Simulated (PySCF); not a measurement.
# UCCSD(T)/STO-3G run of SiH2F (SMILES F[SiH2])

What is the vertical ionisation energy of SiH2F at UCCSD(T)/STO-3G? The job is set up through a Python script.

Program for the calculation: PySCF 2.14.0.

8 further runs of the same task are left out: 8 set aside as unsound or not needed.

### Step 1. The system as given

SiH2F has 4 atoms, charge 0, and is taken as a doublet. SMILES: `F[SiH2]`. The shape is that of a GFN2-xTB optimisation.

Bond lengths: F1–Si2 1.621 Å, Si2–H3 1.448 Å, Si2–H4 1.448 Å. Angles: F1–Si2–H3 104.7°, F1–Si2–H4 104.7°, H3–Si2–H4 120.2°.

### Step 2. The energy at UCCSD(T)/STO-3G

geometry.xyz

```xyz
4

F      1.205590     0.647540    -0.425510
Si    -0.122150    -0.264920    -0.246870
H     -1.219930     0.678520    -0.261640
H      0.136490    -1.061140     0.934020
```

calc.py

```python
# F[SiH2]
from pyscf import gto, cc

molecule = gto.Mole()
molecule.atom = 'geometry.xyz'
molecule.max_memory = 1860
molecule.verbose = 3
molecule.charge = 0
molecule.spin = 1
molecule.basis = 'sto-3g'
molecule.build()

mf = molecule.UHF()
mf.conv_tol = 1e-10
mf.kernel()
if not mf.converged:
    mf = mf.newton().run(mf.mo_coeff, mf.mo_occ)

mycc = cc.CCSD(mf, frozen=6)
mycc.kernel()
e_t = mycc.ccsd_t()
e_tot = mycc.e_tot + e_t
print('Final energy', e_tot)
```

Run with:

```bash
$ OMP_NUM_THREADS=1 python calc.py
```

Output:

```text
converged SCF energy = -384.750053222032  <S^2> = 0.75164274  2S+1 = 2.0016421
E(UCCSD) = -384.8142015504723  E_corr = -0.06414832844043893
UCCSD(T) correction = -0.0022211996369328
Final energy -384.81642275010927
```

Wall time 0.91 s (1 thread of Arm Neoverse V2, shared host); peak memory 0.12 GiB.

### Step 3. The singlet cation

job.py

```python
from pyscf import gto, scf, cc

mol = gto.Mole()
mol.atom = [
    ('F', (1.205590, 0.647540, -0.425510)),
    ('Si', (-0.122150, -0.264920, -0.246870)),
    ('H', (-1.219930, 0.678520, -0.261640)),
    ('H', (0.136490, -1.061140, 0.934020)),
]
mol.verbose = 4
mol.basis = 'sto-3g'
mol.max_memory = 1860
mol.charge = 1
mol.spin = 0
mol.build()

mf = scf.RHF(mol)
mf.conv_tol = 1e-10
mf.kernel()
if not mf.converged:
    mf = mf.newton().run(mf.mo_coeff, mf.mo_occ)

mycc = cc.CCSD(mf, frozen=6)
mycc.kernel()
e_t = mycc.ccsd_t()
etot = mycc.e_tot + e_t
print(f'total energy: {etot:.8f} hartree')
```

Run with:

```bash
$ OMP_NUM_THREADS=1 python job.py
```

Output:

```text
PySCF version 2.14.0

[INPUT] num. atoms = 4
[INPUT] num. electrons = 24
[INPUT] charge = 1
[INPUT] spin (= nelec alpha-beta = 2S) = 0
[INPUT] symmetry False subgroup None
[INPUT] Mole.unit = angstrom
[INPUT] Symbol           X                Y                Z      unit          X                Y                Z       unit  Magmom
[INPUT]  1 F      1.205590000000   0.647540000000  -0.425510000000 AA    2.278234918514   1.223673254701  -0.804097363264 Bohr   0.0
[INPUT]  2 Si    -0.122150000000  -0.264920000000  -0.246870000000 AA   -0.230830046116  -0.500626244920  -0.466516688371 Bohr   0.0
[INPUT]  3 H     -1.219930000000   0.678520000000  -0.261640000000 AA   -2.305333591141   1.282216970040  -0.494427943231 Bohr   0.0
[INPUT]  4 H      0.136490000000  -1.061140000000   0.934020000000 AA    0.257928718742  -2.005263979821   1.765041994866 Bohr   0.0

nuclear repulsion = 55.4994572990351
number of shells = 10
number of NR pGTOs = 48
number of NR cGTOs = 16
basis = sto-3g
ecp = {}

******** <class 'pyscf.scf.hf.RHF'> ********
method = RHF
initial guess = minao
damping factor = 0
level_shift factor = 0
DIIS = <class 'pyscf.scf.diis.CDIIS'>
diis_start_cycle = 1
diis_space = 8
diis_damp = 0
SCF conv_tol = 1e-10
SCF conv_tol_grad = None
SCF max_cycles = 50
direct_scf = True
direct_scf_tol = 1e-13
Set gradient conv threshold to 1e-05
Initial guess from minao.
init E= -384.357279442484
  HOMO = -0.394726462565273  LUMO = -0.0451298248056645  gap/eV = 9.51301
cycle= 1 E= -384.432925529767  delta_E= -0.0756  |g|= 0.417  |ddm|= 2.14
  HOMO = -0.55265038656207  LUMO = -0.24326144127395  gap/eV = 8.41890
cycle= 2 E= -384.511229945232  delta_E= -0.0783  |g|= 0.224  |ddm|= 1.09
  HOMO = -0.707870915499321  LUMO = -0.210532431939157  gap/eV = 13.53327
cycle= 3 E= -384.530126080243  delta_E= -0.0189  |g|= 0.0292  |ddm|= 0.334
  HOMO = -0.710174742010119  LUMO = -0.198614299018234  gap/eV = 13.92027
cycle= 4 E= -384.530925318956  delta_E= -0.000799  |g|= 0.01  |ddm|= 0.081
  HOMO = -0.710588894939892  LUMO = -0.200563497007853  gap/eV = 13.87850
cycle= 5 E= -384.53107280814  delta_E= -0.000147  |g|= 0.00442  |ddm|= 0.036
  HOMO = -0.710207699847184  LUMO = -0.200643247321552  gap/eV = 13.86596
cycle= 6 E= -384.531106492047  delta_E= -3.37e-05  |g|= 0.000526  |ddm|= 0.0244
  HOMO = -0.710203552314814  LUMO = -0.200546384040771  gap/eV = 13.86848
cycle= 7 E= -384.531106874973  delta_E= -3.83e-07  |g|= 0.000141  |ddm|= 0.00219
  HOMO = -0.710185565880748  LUMO = -0.200570382307849  gap/eV = 13.86734
cycle= 8 E= -384.531106902859  delta_E= -2.79e-08  |g|= 4.69e-05  |ddm|= 0.000637
  HOMO = -0.710182127361412  LUMO = -0.200575303581221  gap/eV = 13.86711
cycle= 9 E= -384.531106905874  delta_E= -3.01e-09  |g|= 1.05e-05  |ddm|= 0.000217
  HOMO = -0.71017874983469  LUMO = -0.200576205791524  gap/eV = 13.86699
cycle= 10 E= -384.53110690602  delta_E= -1.46e-10  |g|= 2.19e-06  |ddm|= 4.68e-05
  HOMO = -0.710178577091398  LUMO = -0.200575835051782  gap/eV = 13.86700
cycle= 11 E= -384.531106906028  delta_E= -8.19e-12  |g|= 1.35e-07  |ddm|= 1.15e-05
  HOMO = -0.71017858810873  LUMO = -0.200575880529126  gap/eV = 13.86700
Extra cycle  E= -384.531106906028  delta_E= -5.68e-13  |g|= 3.98e-08  |ddm|= 2.66e-07
converged SCF energy = -384.531106906028

******** <class 'pyscf.cc.ccsd.CCSD'> ********
CC2 = 0
CCSD nocc = 6, nmo = 10
frozen orbitals 6
max_cycle = 50
direct = 0
conv_tol = 1e-07
conv_tol_normt = 1e-05
diis_space = 6
diis_start_cycle = 0
diis_start_energy_diff = 1e+09
Init t2, MP2 energy = -384.603182471476  E_corr(MP2) -0.0720755654480374
Init E_corr(CCSD) = -0.0720755654480384
cycle = 1  E_corr(CCSD) = -0.079602559116118  dE = -0.00752699367  norm(t1,t2) = 0.0898191
cycle = 2  E_corr(CCSD) = -0.091168963705893  dE = -0.0115664046  norm(t1,t2) = 0.0403923
cycle = 3  E_corr(CCSD) = -0.0909251301746989  dE = 0.000243833531  norm(t1,t2) = 0.0282713
cycle = 4  E_corr(CCSD) = -0.0951239165381595  dE = -0.00419878636  norm(t1,t2) = 0.0150335
cycle = 5  E_corr(CCSD) = -0.094942379726239  dE = 0.000181536812  norm(t1,t2) = 0.00473184
cycle = 6  E_corr(CCSD) = -0.094901304481184  dE = 4.10752451e-05  norm(t1,t2) = 0.00191551
cycle = 7  E_corr(CCSD) = -0.0949426794658256  dE = -4.13749846e-05  norm(t1,t2) = 0.000707444
cycle = 8  E_corr(CCSD) = -0.0949274321468786  dE = 1.52473189e-05  norm(t1,t2) = 0.00024913
cycle = 9  E_corr(CCSD) = -0.0949293608897022  dE = -1.92874282e-06  norm(t1,t2) = 0.000118764
cycle = 10  E_corr(CCSD) = -0.0949272921844393  dE = 2.06870526e-06  norm(t1,t2) = 6.26807e-05
cycle = 11  E_corr(CCSD) = -0.0949294190560231  dE = -2.12687158e-06  norm(t1,t2) = 2.70328e-05
cycle = 12  E_corr(CCSD) = -0.0949299942474675  dE = -5.75191444e-07  norm(t1,t2) = 8.86561e-06
cycle = 13  E_corr(CCSD) = -0.0949301989651737  dE = -2.04717706e-07  norm(t1,t2) = 2.88938e-06
cycle = 14  E_corr(CCSD) = -0.0949302372271041  dE = -3.82619304e-08  norm(t1,t2) = 1.30183e-06
CCSD converged
E(CCSD) = -384.6260371432556  E_corr = -0.09493023722710414
CCSD(T) correction = -0.00862771019877411
total energy: -384.63466485 hartree
```

Wall time 0.74 s (1 thread of Arm Neoverse V2, shared host); peak memory 0.1 GiB.

### Step 4. Outcome

Level: UCCSD(T)/STO-3G, 6 core orbitals frozen.

```
                                                                 quantity          value
                                              doublet SiH2F: total energy  -384.81642 Eh
                      doublet SiH2F: dipole moment (Hartree–Fock density)         1.53 D
doublet SiH2F: HOMO energy (Hartree–Fock orbitals) (highest over α and β)       -6.36 eV
 doublet SiH2F: LUMO energy (Hartree–Fock orbitals) (lowest over α and β)        6.27 eV
               doublet SiH2F: correlation energy (6 core orbitals frozen)      -66.4 mEh
                                            doublet SiH2F: (T) correction      -2.22 mEh
                         doublet SiH2F: ⟨S²⟩ of the reference determinant          0.752
                                             doublet SiH2F: T1 diagnostic          0.016
                                             singlet cation: total energy  -384.63466 Eh
                      singlet cation: HOMO energy (Hartree–Fock orbitals)      -19.32 eV
                      singlet cation: LUMO energy (Hartree–Fock orbitals)       -5.46 eV
                    singlet cation: HOMO–LUMO gap (Hartree–Fock orbitals)       13.87 eV
              singlet cation: correlation energy (6 core orbitals frozen)     -103.6 mEh
                                           singlet cation: (T) correction      -8.63 mEh
                                            singlet cation: T1 diagnostic          0.041
                       vertical ionisation energy (to the singlet cation)       4.946 eV
```

The vertical ionisation energy comes to 4.95 eV (477 kJ/mol). Only the singlet of the ionised species was computed; a triplet could lie lower. In a minimal basis such a difference can be off by several eV, whatever the method. Mulliken charges (doublet SiH2F) of the mean-field density run from -0.33 on F1 to +0.66 on Si2; they depend strongly on the basis. The triples (doublet SiH2F) make up 3.3 % of the correlation energy. The T1 diagnostic (singlet cation) of 0.041 is above the customary mark for such species, so a single reference may not serve.
